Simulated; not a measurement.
Input:

Input:
```yaml
crystal:
  periodic: [false, false, false]
  atoms:
    - {symbol: F, position_ang: [-1.07548335, -0.31432039, -0.00990984]}
    - {symbol: C, position_ang: [-0.01550143, 0.40315107, 0.03875512]}
    - {symbol: F, position_ang: [1.09632475, -0.22770926, -0.04219575]}
    - {symbol: H, position_ang: [-0.03196128, 1.15138784, 0.93877589]}
    - {symbol: H, position_ang: [-0.06260276, 1.30797255, -0.70235629]}
basis:
  gaussian:
    orbitals: def2-TZVPD
hamiltonian:
  xc: {name: PBE-QIDH}
total_charge: 1
magnetization: {spin_polarized: true, initial_magnetization: 1}
correlation: {electrons: outside_noble_gas}
```

Problem. Which total energy does the run end on?

Solution. -238.35809 Eh (PBE-QIDH/def2-TZVPD). The basis has 135 functions.
